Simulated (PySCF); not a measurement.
# C₃H₅ClO: runs on many settings, part 2 of 2

PySCF 2.14.0. Atoms count from 0. The steps go on from the part before.

## Step 5: Shielding tensors: wB97X/6-311G**

What the job is given:

```
{"job": {"kind": "nmr", "xc": "wB97X", "basis": "6-311G**", "pop": false, "scf": {"level_shift": 2.0, "max_cycle": 83}}, "charge": 0, "multiplicity": 1}
C     -1.416155     0.421178    -0.023631
O     -0.553575     0.078092     1.037779
C      0.711264    -0.270168     0.730392
C      1.264770    -0.333748    -0.475111
Cl     2.913099    -0.807734    -0.656383
H     -2.372977     0.664403     0.434505
H     -1.039932     1.289582    -0.572058
H     -1.542192    -0.416325    -0.715885
H      1.269811    -0.510467     1.624250
H      0.774769    -0.110159    -1.406385
```

With the program's defaults for keys left out, this is: GIAO wB97X/6-311G** NMR shielding, non-relativistic, gas phase.

Log:

```text
final grid: 83440 points
cycle   1  E = -652.3626001456  dE =  1.083e+00  |g| = 1.144e+00  |ddm| = 2.423e+00
cycle   2  E = -652.6222354135  dE = -2.596e-01  |g| = 4.761e-01  |ddm| = 4.551e-01
cycle   3  E = -652.6720823982  dE = -4.985e-02  |g| = 2.970e-01  |ddm| = 2.144e-01
cycle   4  E = -652.6930159188  dE = -2.093e-02  |g| = 2.006e-01  |ddm| = 1.505e-01
cycle   5  E = -652.7036728178  dE = -1.066e-02  |g| = 1.392e-01  |ddm| = 1.185e-01
cycle   6  E = -652.7091049446  dE = -5.432e-03  |g| = 9.853e-02  |ddm| = 9.207e-02
cycle   7  E = -652.7119288740  dE = -2.824e-03  |g| = 7.160e-02  |ddm| = 7.182e-02
cycle   8  E = -652.7134507211  dE = -1.522e-03  |g| = 5.263e-02  |ddm| = 5.695e-02
cycle   9  E = -652.7142892095  dE = -8.385e-04  |g| = 3.859e-02  |ddm| = 4.447e-02
cycle  10  E = -652.7147374365  dE = -4.482e-04  |g| = 2.940e-02  |ddm| = 3.433e-02
cycle  11  E = -652.7149948210  dE = -2.574e-04  |g| = 2.216e-02  |ddm| = 2.631e-02
cycle  12  E = -652.7151408957  dE = -1.461e-04  |g| = 1.680e-02  |ddm| = 2.005e-02
cycle  13  E = -652.7152244190  dE = -8.352e-05  |g| = 1.282e-02  |ddm| = 1.505e-02
cycle  14  E = -652.7152724319  dE = -4.801e-05  |g| = 9.933e-03  |ddm| = 1.138e-02
cycle  15  E = -652.7153006724  dE = -2.824e-05  |g| = 7.704e-03  |ddm| = 8.613e-03
cycle  16  E = -652.7153174688  dE = -1.680e-05  |g| = 6.027e-03  |ddm| = 6.601e-03
cycle  17  E = -652.7153275637  dE = -1.009e-05  |g| = 4.704e-03  |ddm| = 5.057e-03
cycle  18  E = -652.7153335651  dE = -6.001e-06  |g| = 3.712e-03  |ddm| = 3.857e-03
cycle  19  E = -652.7153372342  dE = -3.669e-06  |g| = 2.929e-03  |ddm| = 2.974e-03
cycle  20  E = -652.7153394802  dE = -2.246e-06  |g| = 2.324e-03  |ddm| = 2.294e-03
cycle  21  E = -652.7153408620  dE = -1.382e-06  |g| = 1.849e-03  |ddm| = 1.768e-03
cycle  22  E = -652.7153417219  dE = -8.599e-07  |g| = 1.483e-03  |ddm| = 1.375e-03
cycle  23  E = -652.7153422629  dE = -5.410e-07  |g| = 1.189e-03  |ddm| = 1.074e-03
cycle  24  E = -652.7153426039  dE = -3.410e-07  |g| = 9.614e-04  |ddm| = 8.441e-04
cycle  25  E = -652.7153428212  dE = -2.173e-07  |g| = 7.751e-04  |ddm| = 6.600e-04
cycle  26  E = -652.7153429580  dE = -1.368e-07  |g| = 6.288e-04  |ddm| = 5.171e-04
cycle  27  E = -652.7153430456  dE = -8.758e-08  |g| = 5.097e-04  |ddm| = 4.051e-04
cycle  28  E = -652.7153431015  dE = -5.593e-08  |g| = 4.134e-04  |ddm| = 3.170e-04
cycle  29  E = -652.7153431375  dE = -3.597e-08  |g| = 3.349e-04  |ddm| = 2.476e-04
cycle  30  E = -652.7153431607  dE = -2.325e-08  |g| = 2.702e-04  |ddm| = 1.949e-04
cycle  31  E = -652.7153431758  dE = -1.504e-08  |g| = 2.181e-04  |ddm| = 1.526e-04
cycle  32  E = -652.7153431855  dE = -9.783e-09  |g| = 1.767e-04  |ddm| = 1.211e-04
cycle  33  E = -652.7153431920  dE = -6.411e-09  |g| = 1.434e-04  |ddm| = 9.670e-05
cycle  34  E = -652.7153431962  dE = -4.218e-09  |g| = 1.178e-04  |ddm| = 7.779e-05
cycle  35  E = -652.7153431990  dE = -2.825e-09  |g| = 9.700e-05  |ddm| = 6.293e-05
cycle  36  E = -652.7153432009  dE = -1.915e-09  |g| = 8.019e-05  |ddm| = 5.180e-05
cycle  37  E = -652.7153432022  dE = -1.303e-09  |g| = 6.614e-05  |ddm| = 4.288e-05
cycle  38  E = -652.7153432031  dE = -8.754e-10  |g| = 5.439e-05  |ddm| = 3.445e-05
cycle  39  E = -652.7153432037  dE = -5.780e-10  |g| = 4.467e-05  |ddm| = 2.751e-05
cycle  40  E = -652.7153432041  dE = -3.820e-10  |g| = 3.645e-05  |ddm| = 2.154e-05
cycle  41  E = -652.7153432043  dE = -2.456e-10  |g| = 2.978e-05  |ddm| = 1.687e-05
level shift removed, Fock matrix diagonalised once more
converged SCF energy = -652.7153432043

GIAO shielding tensors (ppm)
atom      isotropic    diamagn.    paramagn.     s11        s22        s33       span
  0 C      137.417     248.046    -110.628    107.821    118.152    186.279     78.459
  1 O      239.075     389.744    -150.669    129.842    260.491    326.892    197.050
  2 C       34.686     249.770    -215.084    -67.629     68.947    102.740    170.369
  3 C       92.069     257.743    -165.674     15.678    115.716    144.813    129.135
  4 Cl     863.886    1144.469    -280.583    716.145    807.557   1067.958    351.812
  5 H       28.133      29.377      -1.245     24.203     26.574     33.621      9.417
  6 H       28.815      30.991      -2.176     25.960     26.727     33.758      7.798
  7 H       28.815      30.994      -2.179     25.959     26.737     33.750      7.791
  8 H       25.230      29.926      -4.696     21.813     24.535     29.340      7.527
  9 H       27.127      32.035      -4.908     22.331     27.990     31.061      8.730
```

Wall time 58 s (1 thread, shared host).

Despite a large level shift, the SCF converged in 41 cycles.

Shifts follow as δ = σ(reference) − σ, with reference shieldings (ppm) from runs at the same level and on the same kind of geometry: ¹H TMS 32.22, ¹³C TMS 193.3, ¹⁷O H2O 344.1. The references are single molecules in the gas phase, so shifts against H2O, NH3, PH3, H3PO4 or CFCl3 are not on the usual liquid scales and can be off by tens of ppm. Atoms listed in one row are averaged.

| atoms | environment | σ (ppm) | δ (ppm) |
| --- | --- | --- | --- |
| C2 | alkene carbon bearing oxygen | 34.7 | 158.6 |
| C3 | β carbon of an enol-ether or enamine type C=C | 92.1 | 101.2 |
| C0 | methyl carbon bonded to O | 137.4 | 55.8 |
| H8 | hydrogen on an alkene carbon bearing oxygen | 25.23 | 6.99 |
| H9 | hydrogen on a β carbon of an enol-ether or enamine type C=C | 27.13 | 5.09 |
| H5, H6, H7 | hydrogen on a methyl carbon bonded to O | 28.59 | 3.63 |
| O1 | ether oxygen | 239.1 | 105.1 |
| Cl4 | chlorine bonded to C | 864 | – |

The fields below are evaluated on a grid from the run's orbitals.

Frontier orbitals at wB97X/6-311G**, with the share of their density that lies nearest to each atom:

| orbital | energy (eV) | lies on |
| --- | --- | --- |
| HOMO | -8.92 | C3 28 %; Cl4 24 %; O1 21 % |
| LUMO | 2.83 | C2, C3 about 32 % each; H8 11 %; O1 9 % |

ELF in a plane through or near 8 of the atoms.

Ten even steps from ' ' (0.00) to '@' (1.00):
```
                                                        
                                                        
                                                        
                  ::++==                                
                --@@@@@@..    ::::                      
                ==@@@@@@++  --##%%++                    
          ..    ..@@@@@@**--**%%%%++    ====            
      ..--++++..  --%%++::####==**--..##@@@@==          
      --**%%%%##..  ==..**####++%%==##@@@@@@%%::        
      ==%%%%%%%%++--**@@**----++**::##@@@@@@%%::        
    ..==##**==..%%**--::++..  ::--**--%%@@@@**..        
      ==##--##--####::--**..  ::****==--====..          
      ==##%%++****==##@@@@++  ..==++::                  
      --##%%@@%%==..%%@@@@##..  ......                  
      ..==**##**..  ++@@@@**                            
          ..::..      ==++..                            
                                                        
                                                        
                                                        
                                                        
```
The map spans 11.3 Å across and 8.6 Å up, centred on the molecule. Atoms in the plane (x, y in Å): C0 (1.5, -0.1), O1 (0.6, 1.0), C2 (-0.7, 0.8), C3 (-1.3, -0.4), Cl4 (-3.0, -0.5), H5 (2.5, 0.3), H8 (-1.3, 1.7), H9 (-0.8, -1.4).

On the surface of density 0.002 e/bohr³ the electrostatic potential runs from -0.90 V near O1 to 1.23 V near H9.

## Step 6: Excited states and response: BLYP/def2-SVPD

Settings changed since step 5:

```diff
@@ -1,2 +1,2 @@
-{"job": {"kind": "nmr", "xc": "wB97X", "basis": "6-311G**", "pop": false, "scf": {"level_shift": 2.0, "max_cycle": 83}}, "charge": 0, "multiplicity": 1}
+{"job": {"kind": "uv", "xc": "BLYP", "basis": "def2-SVPD", "nstates": 1, "ntriplets": 2, "tda": true}, "charge": 0, "multiplicity": 1}
 C     -1.416155     0.421178    -0.023631
```

With the program's defaults for keys left out, this is: TDA BLYP/def2-SVPD, vertical, gas phase, core orbitals frozen in the response.

Log:

```text
coarse grid: 9072 points
cycle   1  E = -652.1915651739  dE =  5.035e-01  |g| = 5.446e-01  |ddm| = 5.178e+00
cycle   2  E = -651.9611063365  dE =  2.305e-01  |g| = 1.195e+00  |ddm| = 1.705e+00
cycle   3  E = -652.2394722916  dE = -2.784e-01  |g| = 2.462e-01  |ddm| = 1.292e+00
cycle   4  E = -652.2525616803  dE = -1.309e-02  |g| = 1.030e-01  |ddm| = 4.763e-01
cycle   5  E = -652.2550028468  dE = -2.441e-03  |g| = 3.537e-02  |ddm| = 1.984e-01
cycle   6  E = -652.2553089561  dE = -3.061e-04  |g| = 8.304e-03  |ddm| = 5.387e-02
cycle   7  E = -652.2553261160  dE = -1.716e-05  |g| = 2.747e-03  |ddm| = 1.785e-02
cycle   8  E = -652.2553281508  dE = -2.035e-06  |g| = 6.405e-04  |ddm| = 5.102e-03
final grid: 83440 points
cycle   9  E = -652.3658259452  dE = -4.567e-05  |g| = 8.888e-03  |ddm| = 1.257e-01
cycle  10  E = -652.3657825921  dE =  4.335e-05  |g| = 1.689e-02  |ddm| = 2.646e-02
cycle  11  E = -652.3658407118  dE = -5.812e-05  |g| = 3.562e-03  |ddm| = 2.013e-02
cycle  12  E = -652.3658437818  dE = -3.070e-06  |g| = 6.388e-04  |ddm| = 5.108e-03
cycle  13  E = -652.3658438971  dE = -1.153e-07  |g| = 2.236e-04  |ddm| = 1.189e-03
cycle  14  E = -652.3658439087  dE = -1.157e-08  |g| = 6.082e-05  |ddm| = 3.153e-04
cycle  15  E = -652.3658439095  dE = -8.680e-10  |g| = 1.538e-05  |ddm| = 1.056e-04
converged SCF energy = -652.3658439095

Static polarisability (au): isotropic 59.634, principal 43.358 53.074 82.471

Singlet excitations
state   eV       nm        f      main configurations
  1   5.2029    238.3   0.00695   H->L+1 0.94

Triplet excitations (Tamm-Dancoff, eV): 4.1323 4.8737
```

Run time: 42 s. Hardware: 1 thread, shared host.

The orbitals next to the gap, with their largest atomic shares:

| orbital | eV | atoms |
| --- | --- | --- |
| HOMO−3 | -8.41 | O1 51 %, C0 15 %, C2 8 % |
| HOMO−2 | -8.01 | Cl4 40 %, O1 26 %, C0 9 % |
| HOMO−1 | -7.26 | Cl4 76 %, C3 11 % |
| HOMO | -5.36 | C3 28 %, Cl4 26 %, O1 22 % |
| LUMO | -0.54 | C2 34 %, C3 33 %, O1 12 % |
| LUMO+1 | -0.28 | Cl4 39 %, C3 16 %, C0 12 % |
| LUMO+2 | 0.07 | C0 18 %, Cl4 18 %, C3 13 % |

With each of the 1 states as a Gaussian band of 0.4 eV half-width at 1/e, the curve within the window shown has maxima at 238 nm (ε 280) L/(mol cm). Beyond the last state computed it falls off for lack of states. The curve at chosen wavelengths:

nm, ε (L/mol/cm) and a bar:
```
      225        160 ################
      227        189 ###################
      229        217 ######################
      230        230 ########################
      232        251 ###########################
      234        268 ############################
      236        278 ##############################
      237        281 ##############################
      239        281 ##############################
      241        274 #############################
      243        262 ############################
      244        254 ###########################
      246        235 #########################
      248        214 ######################
      250        191 ###################
      251        179 ##################
      253        155 ###############
      255        133 ############
      257        112 ##########
      258        102 #########
      260         84 ######
      262         68 #####
      264         55 ###
      265         49 ##
      267         38 #
      269         30
```

Leading natural transition orbitals of singlet state 1: the hole lies on C3 27 %; Cl4 24 %; O1 22 %; the particle on Cl4 22 %; H5, H6, H7 about 12 % each; C3 11 %.

Ground-state properties from the same run:

| property | computed |
| --- | --- |
| dipole moment (D) | 2.25 |
| polarisability (Å³) | 8.84 |
| HOMO–LUMO gap (eV) | 4.83 |
| −ε(HOMO) (eV) | 5.36 |

## Step 7: Comparing the runs: spin-spin couplings

Couplings (Hz), each a mean over the pairs like the one named, with basis size and wall time:

| run | C3–H9 | C2–H8 | C0–H5 | C2–C3 | O1–C2 | C0–O1 | O1–H8 | functions | time |
| --- | --- | --- | --- | --- | --- | --- | --- | --- | --- |
| WP04/IGLO-III | 202.3 | 200.0 | 150.3 | 97.8 | 33.9 | 26.3 | -23.9 | 234 | 51 s |
| HSE06/6-31++G** | 196.4 | 195.6 | 153.8 | 104.4 | 13.1 | 10.9 | -18.0 | 124 | 36 s |
| PBE0/pcSseg-0 | 203.1 | 204.2 | 153.1 | 195.1 | 38.6 | 25.4 | -22.3 | 59 | 9.7 s |

## Step 8: Summary of results

The summary covers parts 1 to 2.

| quantity | value |
| --- | --- |
| largest coupling of the table (WP04/IGLO-III) | ¹J(C,H) C3–H9, 202.3 Hz |
| ¹³C shifts against TMS (wB97X/6-311G**) | 158.6, 101.2, 55.8 ppm |
| ¹H shifts against TMS (wB97X/6-311G**, means over atoms taken as alike) | 6.99, 5.09, 3.63 ppm |
| ¹⁷O shifts against H2O (wB97X/6-311G**) | 105.1 ppm |
| shieldings of Cl (wB97X/6-311G**) | Cl4 863.9 ppm |
| surface potential, least and greatest | -0.90 V and 1.23 V |
| lowest singlet (BLYP/def2-SVPD) | 5.20 eV (238 nm), f = 0.007 |
| lowest triplet | 4.13 eV |
| range of J(C3,H9), mean over like pairs | 196.4 to 203.1 Hz |

Single values in the summary come from the first run of each kind that ended normally (WP04/IGLO-III; wB97X/6-311G**; BLYP/def2-SVPD), which need not be the best level. Of the pairs tabulated at WP04/IGLO-III, C3–H9 couples most strongly (202.3 Hz; Fermi contact 201.8 Hz). Couplings across rotatable bonds belong to this one conformer; where others are populated, the observed values are averages. At wB97X/6-311G**: The largest span, 352 ppm, is at Cl4, where the paramagnetic term is -281 ppm. The lowest singlet, at 5.20 eV, is HOMO→LUMO+1 0.94 and is weak. The lowest triplet lies 1.07 eV below the lowest singlet. The coupling C3–H9, as a mean over pairs of its kind, runs from 196.4 Hz (HSE06/6-31++G**) to 203.1 Hz (PBE0/pcSseg-0). Couplings from bases without tight functions are rough.
